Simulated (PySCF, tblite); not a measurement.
# C₃H₃N: diradical character, part 3 of 4

tblite 0.8.0 and PySCF 2.14.0. Atoms count from 0. The steps go on from the part before.

## 13. Diradical character: CASSCF and SC-NEVPT2/def2-SVP (2,2), geometry of multiplicity 1

The job: settings as JSON, then the geometry in Å.

```
{"job": {"kind": "cas", "basis": "def2-SVP", "active": "magnetic"}, "charge": 0, "high_spin_multiplicity": 3}
C      1.076028    -1.164925    -0.032293
C      1.464710     0.181743    -0.302482
C      0.059487    -0.326561    -0.035612
N     -1.201023     0.095865     0.126554
H      2.012227     0.908554     0.329221
H     -1.484430     0.923903    -0.384539
H     -1.920235    -0.608770     0.244997
```

With the program's defaults for keys left out, this is: CASSCF and SC-NEVPT2/def2-SVP spin states, gas phase.

The program printed:

```text
start orbitals: natural orbitals of the high-spin HF determinant (converged)
active space: 2 electrons in 2 orbitals, 13 closed; orbitals optimised for multiplicities 3 1
macro   0  E = -169.4320774518  dE =  0.000e+00  |g| = 1.164e-01
macro   1  E = -169.4371467577  dE = -5.069e-03  |g| = 5.438e-02
macro   2  E = -169.4392441815  dE = -2.097e-03  |g| = 3.484e-02
macro   3  E = -169.4394958085  dE = -2.516e-04  |g| = 2.076e-02
macro   4  E = -169.4396296206  dE = -1.338e-04  |g| = 1.100e-02
macro   5  E = -169.4396621214  dE = -3.250e-05  |g| = 7.732e-03
macro   6  E = -169.4397740061  dE = -1.119e-04  |g| = 1.779e-02
macro   7  E = -169.4399390302  dE = -1.650e-04  |g| = 8.654e-02
macro   8  E = -169.4404045264  dE = -4.655e-04  |g| = 5.558e-02
macro   9  E = -169.4416116024  dE = -1.207e-03  |g| = 6.082e-02
macro  10  E = -169.4428110857  dE = -1.199e-03  |g| = 6.666e-02
macro  11  E = -169.4407981926  step rejected
macro  12  E = -169.4438600208  dE = -1.049e-03  |g| = 5.828e-02
macro  13  E = -169.4447837104  dE = -9.237e-04  |g| = 2.607e-02
macro  14  E = -169.4449928490  dE = -2.091e-04  |g| = 1.978e-02
macro  15  E = -169.4451254947  dE = -1.326e-04  |g| = 1.770e-02
macro  16  E = -169.4451848657  dE = -5.937e-05  |g| = 1.086e-02
macro  17  E = -169.4452252159  dE = -4.035e-05  |g| = 6.184e-03
macro  18  E = -169.4452460990  dE = -2.088e-05  |g| = 4.421e-03
macro  19  E = -169.4452562274  dE = -1.013e-05  |g| = 3.103e-03
macro  20  E = -169.4452611390  dE = -4.912e-06  |g| = 2.165e-03
macro  21  E = -169.4452642566  dE = -3.118e-06  |g| = 1.702e-03
macro  22  E = -169.4452663379  dE = -2.081e-06  |g| = 1.444e-03
macro  23  E = -169.4452677522  dE = -1.414e-06  |g| = 1.133e-03
macro  24  E = -169.4452684687  dE = -7.165e-07  |g| = 7.307e-04
macro  25  E = -169.4452687083  dE = -2.396e-07  |g| = 3.811e-04
macro  26  E = -169.4452687692  dE = -6.085e-08  |g| = 2.048e-04
CASSCF converged, mean energy = -169.4452687692
2S+1 = 3  root 0  E(CAS) = -169.42947425  E(NEVPT2) = -169.96484570  occupations 1.000 1.000
2S+1 = 1  root 0  E(CAS) = -169.46106329  E(NEVPT2) = -170.00775889  occupations 1.877 0.123
2S+1 = 1  root 1  E(CAS) = -169.33809720  E(NEVPT2) = -169.98222822  occupations 1.728 0.272
2S+1 = 1  root 2  E(CAS) = -169.14353314  E(NEVPT2) = -169.85782883  occupations 1.986 0.014
D(spin-spin) = 0.1808 cm-1, E/D = 0.146
D(spin-orbit) = -0.0096 cm-1, D(total) = 0.1724 cm-1, E/D = 0.156
```

Wall time 1.3 s (1 thread of Arm Neoverse V2, shared host); peak memory 0.42 GiB.

In short:

| quantity | value |
| --- | --- |
| low less high spin (NEVPT2) | -26.9 kcal/mol |
| diradical index y0 | 0.12 |
| zero-field D | 0.172 cm⁻¹ |

## 14. Diradical character: CASSCF and SC-NEVPT2/def2-SVP (4,4), geometry of multiplicity 1

Settings changed since step 13:

```diff
@@ -1,2 +1,2 @@
-{"job": {"kind": "cas", "basis": "def2-SVP", "active": "magnetic"}, "charge": 0, "high_spin_multiplicity": 3}
+{"job": {"kind": "cas", "basis": "def2-SVP", "active": "natural", "max": 8}, "charge": 0, "high_spin_multiplicity": 3}
 C      1.076028    -1.164925    -0.032293
```

Level: CASSCF and SC-NEVPT2/def2-SVP spin states, gas phase.

The program printed:

```text
start orbitals: natural orbitals of the high-spin HF determinant (converged)
active space: 4 electrons in 4 orbitals, 12 closed; orbitals optimised for multiplicities 3 1
macro   0  E = -169.4729238953  dE =  0.000e+00  |g| = 2.380e-01
macro   1  E = -169.4805686942  dE = -7.645e-03  |g| = 5.478e-02
macro   2  E = -169.4813213731  dE = -7.527e-04  |g| = 2.110e-02
macro   3  E = -169.4814556841  dE = -1.343e-04  |g| = 1.095e-02
macro   4  E = -169.4815244277  dE = -6.874e-05  |g| = 7.520e-03
macro   5  E = -169.4815418941  dE = -1.747e-05  |g| = 4.221e-03
macro   6  E = -169.4815479256  dE = -6.032e-06  |g| = 1.865e-03
macro   7  E = -169.4815497286  dE = -1.803e-06  |g| = 1.357e-03
macro   8  E = -169.4815506638  dE = -9.352e-07  |g| = 9.394e-04
macro   9  E = -169.4815509954  dE = -3.316e-07  |g| = 4.872e-04
macro  10  E = -169.4815510884  dE = -9.304e-08  |g| = 2.179e-04
CASSCF converged, mean energy = -169.4815510884
2S+1 = 3  root 0  E(CAS) = -169.46542128  E(NEVPT2) = -169.97178977  occupations 1.941 1.000 0.996 0.063
2S+1 = 3  root 1  E(CAS) = -169.35680790  E(NEVPT2) = -169.85285158  occupations 1.956 1.014 0.999 0.032
2S+1 = 1  root 0  E(CAS) = -169.49768089  E(NEVPT2) = -170.00677832  occupations 1.972 1.897 0.108 0.024
2S+1 = 1  root 1  E(CAS) = -169.44157549  E(NEVPT2) = -169.95423488  occupations 1.946 1.029 0.967 0.058
2S+1 = 1  root 2  E(CAS) = -169.23190918  E(NEVPT2) = -169.79190123  occupations 1.777 1.034 0.965 0.223
D(spin-spin) = 0.2346 cm-1, E/D = 0.179
D(spin-orbit) = -0.0121 cm-1, D(total) = 0.2243 cm-1, E/D = 0.190
```

Run time: 0.6 s. Hardware: 1 thread of Arm Neoverse V2, shared host; peak memory 0.42 GiB.

In short:

| quantity | value |
| --- | --- |
| low less high spin (NEVPT2) | -22.0 kcal/mol |
| diradical index y0 | 0.11 |
| zero-field D | 0.224 cm⁻¹ |

## 15. Diradical character: CASSCF and SC-NEVPT2/def2-SVP (4,4), geometry of multiplicity 1

Settings changed since step 14:

```diff
@@ -1,2 +1,2 @@
-{"job": {"kind": "cas", "basis": "def2-SVP", "active": "natural", "max": 8}, "charge": 0, "high_spin_multiplicity": 3}
+{"job": {"kind": "cas", "basis": "def2-SVP", "active": "natural", "max": 4, "thr": 0.006, "orbitals": "low"}, "charge": 0, "high_spin_multiplicity": 3}
 C      1.076028    -1.164925    -0.032293
```

Method: CASSCF and SC-NEVPT2/def2-SVP spin states, gas phase.

The program printed:

```text
start orbitals: natural orbitals of the high-spin HF determinant (converged)
active space: 4 electrons in 4 orbitals, 12 closed; orbitals optimised for multiplicities 1
macro   0  E = -169.4766413959  dE =  0.000e+00  |g| = 4.735e-01
macro   1  E = -169.5029450413  dE = -2.630e-02  |g| = 1.166e-01
macro   2  E = -169.5066141913  dE = -3.669e-03  |g| = 7.344e-02
macro   3  E = -169.5077296126  dE = -1.115e-03  |g| = 3.795e-02
macro   4  E = -169.5080367516  dE = -3.071e-04  |g| = 1.989e-02
macro   5  E = -169.5081784065  dE = -1.417e-04  |g| = 1.854e-02
macro   6  E = -169.5082815922  dE = -1.032e-04  |g| = 1.552e-02
macro   7  E = -169.5083376548  dE = -5.606e-05  |g| = 9.546e-03
macro   8  E = -169.5083674763  dE = -2.982e-05  |g| = 7.035e-03
macro   9  E = -169.5083840286  dE = -1.655e-05  |g| = 6.134e-03
macro  10  E = -169.5083979185  dE = -1.389e-05  |g| = 5.049e-03
macro  11  E = -169.5084112559  dE = -1.334e-05  |g| = 5.194e-03
macro  12  E = -169.5084230529  dE = -1.180e-05  |g| = 5.389e-03
macro  13  E = -169.5084301006  dE = -7.048e-06  |g| = 3.776e-03
macro  14  E = -169.5084333702  dE = -3.270e-06  |g| = 2.121e-03
macro  15  E = -169.5084346172  dE = -1.247e-06  |g| = 1.060e-03
macro  16  E = -169.5084354829  dE = -8.657e-07  |g| = 6.476e-04
macro  17  E = -169.5084357090  dE = -2.261e-07  |g| = 4.887e-04
macro  18  E = -169.5084358744  dE = -1.654e-07  |g| = 2.703e-04
macro  19  E = -169.5084359271  dE = -5.270e-08  |g| = 2.212e-04
CASSCF converged, mean energy = -169.5084359271
2S+1 = 3  root 0  E(CAS) = -169.36429546  E(NEVPT2) = -169.91541519  occupations 1.943 1.004 0.996 0.056
2S+1 = 3  root 1  E(CAS) = -169.33663035  E(NEVPT2) = -169.83850111  occupations 1.962 1.009 0.997 0.031
2S+1 = 1  root 0  E(CAS) = -169.50843593  E(NEVPT2) = -170.00075809  occupations 1.969 1.907 0.099 0.025
2S+1 = 1  root 1  E(CAS) = -169.33713470  E(NEVPT2) = -169.90500601  occupations 1.954 1.036 0.963 0.047
2S+1 = 1  root 2  E(CAS) = -169.09734068  E(NEVPT2) = -169.76121182  occupations 1.924 1.314 0.701 0.061
D(spin-spin) = 0.2692 cm-1, E/D = 0.114
D(spin-orbit) = -0.0036 cm-1, D(total) = 0.2664 cm-1, E/D = 0.115
```

Wall time 0.7 s (1 thread of Arm Neoverse V2, shared host); peak memory 0.42 GiB.

J and the spin gap of this run are not to be taken as properties: the orbitals were optimised for multiplicity 1 alone, so the other state lies too high.

## 16. Diradical character: HF/def2-SVP, geometry of multiplicity 1

The job: settings as JSON, then the geometry in Å.

```
{"job": {"kind": "bs", "xc": "HF", "basis": "def2-SVP", "rks": true, "grid": 1}, "charge": 0, "high_spin_multiplicity": 3}
C      1.076028    -1.164925    -0.032293
C      1.464710     0.181743    -0.302482
C      0.059487    -0.326561    -0.035612
N     -1.201023     0.095865     0.126554
H      2.012227     0.908554     0.329221
H     -1.484430     0.923903    -0.384539
H     -1.920235    -0.608770     0.244997
```

With the program's defaults for keys left out, this is: HF/def2-SVP high-spin, broken-symmetry and restricted single points, gas phase.

The program printed:

```text
high-spin state, multiplicity 3
final grid: 60736 points
cycle   1  E = -169.3609522869  dE =  1.054e+00  |g| = 3.093e-01  |ddm| = 2.255e+00
cycle   2  E = -169.4286401839  dE = -6.769e-02  |g| = 1.764e-01  |ddm| = 5.907e-01
cycle   3  E = -169.4460899191  dE = -1.745e-02  |g| = 6.368e-02  |ddm| = 3.345e-01
cycle   4  E = -169.4526894995  dE = -6.600e-03  |g| = 3.195e-02  |ddm| = 1.907e-01
cycle   5  E = -169.4553270221  dE = -2.638e-03  |g| = 2.104e-02  |ddm| = 1.234e-01
cycle   6  E = -169.4571657823  dE = -1.839e-03  |g| = 1.349e-02  |ddm| = 1.066e-01
cycle   7  E = -169.4580717248  dE = -9.059e-04  |g| = 1.023e-02  |ddm| = 7.697e-02
cycle   8  E = -169.4586100029  dE = -5.383e-04  |g| = 8.418e-03  |ddm| = 5.675e-02
cycle   9  E = -169.4592212662  dE = -6.113e-04  |g| = 5.968e-03  |ddm| = 7.834e-02
cycle  10  E = -169.4596623123  dE = -4.410e-04  |g| = 2.292e-03  |ddm| = 1.017e-01
cycle  11  E = -169.4596935040  dE = -3.119e-05  |g| = 8.983e-04  |ddm| = 2.209e-02
cycle  12  E = -169.4596977057  dE = -4.202e-06  |g| = 5.258e-04  |ddm| = 9.297e-03
cycle  13  E = -169.4596983338  dE = -6.281e-07  |g| = 2.549e-04  |ddm| = 2.025e-03
cycle  14  E = -169.4596985433  dE = -2.095e-07  |g| = 1.037e-04  |ddm| = 1.660e-03
cycle  15  E = -169.4596985762  dE = -3.294e-08  |g| = 5.804e-05  |ddm| = 4.075e-04
cycle  16  E = -169.4596985893  dE = -1.309e-08  |g| = 2.862e-05  |ddm| = 3.581e-04
cycle  17  E = -169.4596985917  dE = -2.437e-09  |g| = 1.510e-05  |ddm| = 1.349e-04
converged SCF energy = -169.4596985917

broken-symmetry state, M_S = 0, start: spins of the second site flipped
final grid: 28080 points
cycle   1  E = -169.4429107909  dE = -1.098e-02  |g| = 3.673e-02  |ddm| = 3.752e-01
cycle   2  E = -169.4450275187  dE = -2.117e-03  |g| = 1.868e-02  |ddm| = 1.408e-01
cycle   3  E = -169.4460711655  dE = -1.044e-03  |g| = 1.398e-02  |ddm| = 8.475e-02
cycle   4  E = -169.4464623078  dE = -3.911e-04  |g| = 1.049e-02  |ddm| = 3.269e-02
cycle   5  E = -169.4471662995  dE = -7.040e-04  |g| = 7.954e-03  |ddm| = 7.153e-02
cycle   6  E = -169.4475911540  dE = -4.249e-04  |g| = 6.207e-03  |ddm| = 5.429e-02
cycle   7  E = -169.4480215202  dE = -4.304e-04  |g| = 3.986e-03  |ddm| = 7.818e-02
cycle   8  E = -169.4481901125  dE = -1.686e-04  |g| = 2.364e-03  |ddm| = 5.348e-02
cycle   9  E = -169.4482374764  dE = -4.736e-05  |g| = 1.606e-03  |ddm| = 2.719e-02
cycle  10  E = -169.4482563065  dE = -1.883e-05  |g| = 1.384e-03  |ddm| = 1.464e-02
[... 15 cycles left out ...]
cycle  26  E = -169.4487314580  dE = -4.087e-04  |g| = 5.056e-03  |ddm| = 3.556e-01
cycle  27  E = -169.4485577557  dE =  1.737e-04  |g| = 4.404e-03  |ddm| = 1.250e-01
cycle  28  E = -169.4485699188  dE = -1.216e-05  |g| = 4.395e-03  |ddm| = 9.214e-03
cycle  29  E = -169.4485398246  dE =  3.009e-05  |g| = 4.119e-03  |ddm| = 2.905e-02
cycle  30  E = -169.4485456451  dE = -5.820e-06  |g| = 4.139e-03  |ddm| = 4.936e-03
cycle  31  E = -169.4485046824  dE =  4.096e-05  |g| = 3.971e-03  |ddm| = 3.948e-02
cycle  32  E = -169.4485039628  dE =  7.197e-07  |g| = 4.215e-03  |ddm| = 3.071e-03
cycle  33  E = -169.4486252797  dE = -1.213e-04  |g| = 5.008e-03  |ddm| = 1.102e-01
cycle  34  E = -169.4483415295  dE =  2.838e-04  |g| = 4.082e-03  |ddm| = 2.753e-01
cycle  35  E = -169.4485488866  dE = -2.074e-04  |g| = 3.598e-03  |ddm| = 1.996e-01
SCF not converged, last energy = -169.4485488866
restart with level shift 0.3
final grid: 28080 points
cycle   1  E = -169.4411097489  dE = -9.176e-03  |g| = 4.620e-02  |ddm| = 2.746e-01
cycle   2  E = -169.4436835578  dE = -2.574e-03  |g| = 2.626e-02  |ddm| = 1.494e-01
cycle   3  E = -169.4451719633  dE = -1.488e-03  |g| = 1.569e-02  |ddm| = 1.126e-01
cycle   4  E = -169.4459534845  dE = -7.815e-04  |g| = 1.178e-02  |ddm| = 5.870e-02
cycle   5  E = -169.4464876371  dE = -5.342e-04  |g| = 9.460e-03  |ddm| = 4.352e-02
cycle   6  E = -169.4470546361  dE = -5.670e-04  |g| = 7.577e-03  |ddm| = 5.459e-02
cycle   7  E = -169.4474552258  dE = -4.006e-04  |g| = 6.296e-03  |ddm| = 4.713e-02
cycle   8  E = -169.4478024286  dE = -3.472e-04  |g| = 5.152e-03  |ddm| = 5.234e-02
cycle   9  E = -169.4480145385  dE = -2.121e-04  |g| = 4.022e-03  |ddm| = 4.516e-02
cycle  10  E = -169.4481153812  dE = -1.008e-04  |g| = 3.073e-03  |ddm| = 3.123e-02
...
cycle  60  E = -169.4484578945  dE = -5.174e-05  |g| = 2.177e-03  |ddm| = 5.425e-02
cycle  61  E = -169.4484726318  dE = -1.474e-05  |g| = 1.165e-03  |ddm| = 1.421e-02
cycle  62  E = -169.4483769129  dE =  9.572e-05  |g| = 3.939e-03  |ddm| = 8.131e-02
cycle  63  E = -169.4483691417  dE =  7.771e-06  |g| = 2.087e-03  |ddm| = 2.054e-02
cycle  64  E = -169.4483731233  dE = -3.982e-06  |g| = 1.346e-03  |ddm| = 3.555e-03
cycle  65  E = -169.4483892607  dE = -1.614e-05  |g| = 1.124e-03  |ddm| = 1.499e-02
cycle  66  E = -169.4483263350  dE =  6.293e-05  |g| = 3.397e-03  |ddm| = 5.052e-02
cycle  67  E = -169.4483060631  dE =  2.027e-05  |g| = 2.927e-03  |ddm| = 2.228e-02
cycle  68  E = -169.4483137471  dE = -7.684e-06  |g| = 2.148e-03  |ddm| = 3.968e-03
cycle  69  E = -169.4481871550  dE =  1.266e-04  |g| = 6.191e-03  |ddm| = 8.113e-02
cycle  70  E = -169.4483221017  dE = -1.349e-04  |g| = 3.251e-03  |ddm| = 9.084e-02
SCF not converged, last energy = -169.4483221017

<S^2> high spin = 2.0809, broken symmetry = 1.0683
E(HS) - E(BS) = -2496.85 cm-1
J_noodleman = 2496.85 cm-1
J_unprojected = 1248.43 cm-1
J_yamaguchi = 2465.71 cm-1

restricted closed-shell singlet
final grid: 28080 points
cycle   1  E = -169.4204968339  dE = -6.495e-02  |g| = 4.308e-01  |ddm| = 2.629e+00
cycle   2  E = -169.4428898652  dE = -2.239e-02  |g| = 2.931e-01  |ddm| = 1.363e+00
cycle   3  E = -169.4665124269  dE = -2.362e-02  |g| = 3.084e-02  |ddm| = 5.077e-01
cycle   4  E = -169.4669812956  dE = -4.689e-04  |g| = 1.532e-02  |ddm| = 6.008e-02
cycle   5  E = -169.4672130810  dE = -2.318e-04  |g| = 7.017e-03  |ddm| = 5.511e-02
cycle   6  E = -169.4672932044  dE = -8.012e-05  |g| = 2.402e-03  |ddm| = 3.785e-02
cycle   7  E = -169.4673021896  dE = -8.985e-06  |g| = 1.196e-03  |ddm| = 1.072e-02
cycle   8  E = -169.4673051535  dE = -2.964e-06  |g| = 6.772e-04  |ddm| = 5.830e-03
cycle   9  E = -169.4673065971  dE = -1.444e-06  |g| = 3.896e-04  |ddm| = 4.791e-03
cycle  10  E = -169.4673071520  dE = -5.549e-07  |g| = 1.911e-04  |ddm| = 3.533e-03
cycle  11  E = -169.4673072774  dE = -1.254e-07  |g| = 7.411e-05  |ddm| = 1.967e-03
cycle  12  E = -169.4673072905  dE = -1.312e-08  |g| = 2.220e-05  |ddm| = 6.717e-04
cycle  13  E = -169.4673072912  dE = -6.767e-10  |g| = 1.109e-05  |ddm| = 1.244e-04
converged SCF energy = -169.4673072912
```

Run time: 2.3 s. Hardware: 1 thread of Arm Neoverse V2, shared host; peak memory 0.42 GiB.

Diagnosis: the SCF of the broken-symmetry state did not converge, so J is no result here.

## 17. Diradical character: TPSSh/def2-SVP, geometry of multiplicity 1

Settings changed since step 16:

```diff
@@ -1,2 +1,2 @@
-{"job": {"kind": "bs", "xc": "HF", "basis": "def2-SVP", "rks": true, "grid": 1}, "charge": 0, "high_spin_multiplicity": 3}
+{"job": {"kind": "bs", "xc": "TPSSh", "basis": "def2-SVP", "rks": true, "grid": 2}, "charge": 0, "high_spin_multiplicity": 3}
 C      1.076028    -1.164925    -0.032293
```

Method: TPSSh/def2-SVP high-spin, broken-symmetry and restricted single points, gas phase.

The program printed:

```text
high-spin state, multiplicity 3
final grid: 60736 points
cycle   1  E = -170.5294615308  dE = -1.934e-02  |g| = 6.198e-02  |ddm| = 4.438e-01
cycle   2  E = -170.5300663907  dE = -6.049e-04  |g| = 7.451e-02  |ddm| = 1.923e-01
cycle   3  E = -170.5330399806  dE = -2.974e-03  |g| = 1.805e-02  |ddm| = 8.507e-02
cycle   4  E = -170.5332984960  dE = -2.585e-04  |g| = 1.239e-02  |ddm| = 3.735e-02
cycle   5  E = -170.5335024189  dE = -2.039e-04  |g| = 8.845e-03  |ddm| = 4.244e-02
cycle   6  E = -170.5335855816  dE = -8.316e-05  |g| = 2.190e-03  |ddm| = 2.245e-02
cycle   7  E = -170.5335970255  dE = -1.144e-05  |g| = 9.145e-04  |ddm| = 1.290e-02
cycle   8  E = -170.5335978765  dE = -8.510e-07  |g| = 5.334e-04  |ddm| = 3.358e-03
cycle   9  E = -170.5335980538  dE = -1.773e-07  |g| = 1.745e-04  |ddm| = 9.226e-04
cycle  10  E = -170.5335980808  dE = -2.703e-08  |g| = 3.446e-05  |ddm| = 4.213e-04
cycle  11  E = -170.5335980826  dE = -1.752e-09  |g| = 1.404e-05  |ddm| = 1.165e-04
converged SCF energy = -170.5335980826

broken-symmetry state, M_S = 0, start: spins of the second site flipped
final grid: 60736 points
cycle   1  E = -170.5260299926  dE = -3.291e-03  |g| = 1.431e-02  |ddm| = 2.819e-01
cycle   2  E = -170.5264048418  dE = -3.748e-04  |g| = 2.288e-02  |ddm| = 1.569e-01
cycle   3  E = -170.5280402124  dE = -1.635e-03  |g| = 1.984e-02  |ddm| = 2.130e-01
cycle   4  E = -170.5274384438  dE =  6.018e-04  |g| = 1.643e-02  |ddm| = 7.488e-02
cycle   5  E = -170.5269365766  dE =  5.019e-04  |g| = 1.775e-02  |ddm| = 6.698e-02
cycle   6  E = -170.5261582463  dE =  7.783e-04  |g| = 1.209e-02  |ddm| = 2.378e-01
cycle   7  E = -170.5262117247  dE = -5.348e-05  |g| = 8.488e-03  |ddm| = 6.079e-02
cycle   8  E = -170.5262719216  dE = -6.020e-05  |g| = 2.708e-03  |ddm| = 3.061e-02
cycle   9  E = -170.5262468601  dE =  2.506e-05  |g| = 1.974e-03  |ddm| = 4.906e-02
cycle  10  E = -170.5262497150  dE = -2.855e-06  |g| = 9.643e-04  |ddm| = 4.699e-03
cycle  11  E = -170.5262501547  dE = -4.397e-07  |g| = 2.963e-04  |ddm| = 4.052e-03
cycle  12  E = -170.5262501930  dE = -3.834e-08  |g| = 3.822e-04  |ddm| = 3.980e-03
cycle  13  E = -170.5262502299  dE = -3.686e-08  |g| = 4.463e-05  |ddm| = 2.907e-03
cycle  14  E = -170.5262502303  dE = -4.324e-10  |g| = 2.836e-05  |ddm| = 1.079e-03
converged SCF energy = -170.5262502303

<S^2> high spin = 2.0082, broken symmetry = 1.0072
E(HS) - E(BS) = -1612.67 cm-1
J_noodleman = 1612.67 cm-1
J_unprojected = 806.33 cm-1
J_yamaguchi = 1611.07 cm-1

restricted closed-shell singlet
final grid: 60736 points
cycle   1  E = -169.5763627503  dE =  9.053e-01  |g| = 1.511e+00  |ddm| = 3.121e+00
cycle   2  E = -167.5403409883  dE =  2.036e+00  |g| = 3.080e+00  |ddm| = 6.326e+00
cycle   3  E = -170.2930422732  dE = -2.753e+00  |g| = 8.944e-01  |ddm| = 5.155e+00
cycle   4  E = -170.4897012053  dE = -1.967e-01  |g| = 4.955e-01  |ddm| = 1.429e+00
cycle   5  E = -170.5426233457  dE = -5.292e-02  |g| = 2.291e-01  |ddm| = 1.009e+00
cycle   6  E = -170.5561130013  dE = -1.349e-02  |g| = 8.045e-02  |ddm| = 4.294e-01
cycle   7  E = -170.5577063912  dE = -1.593e-03  |g| = 2.267e-02  |ddm| = 1.019e-01
cycle   8  E = -170.5578250717  dE = -1.187e-04  |g| = 6.261e-03  |ddm| = 4.241e-02
cycle   9  E = -170.5578346590  dE = -9.587e-06  |g| = 1.181e-03  |ddm| = 1.113e-02
cycle  10  E = -170.5578350651  dE = -4.060e-07  |g| = 1.622e-04  |ddm| = 3.214e-03
cycle  11  E = -170.5578350724  dE = -7.308e-09  |g| = 3.159e-05  |ddm| = 4.214e-04
converged SCF energy = -170.5578350724
```

Wall time 12 s (1 thread of Arm Neoverse V2, shared host); peak memory 0.42 GiB.

J and the spin gap of this run are not to be taken as properties: a closed-shell solution lies below the broken-symmetry one.

In short:

| quantity | value |
| --- | --- |
| closed shell less high spin | -15.2 kcal/mol |

[end of part 3 of 4]
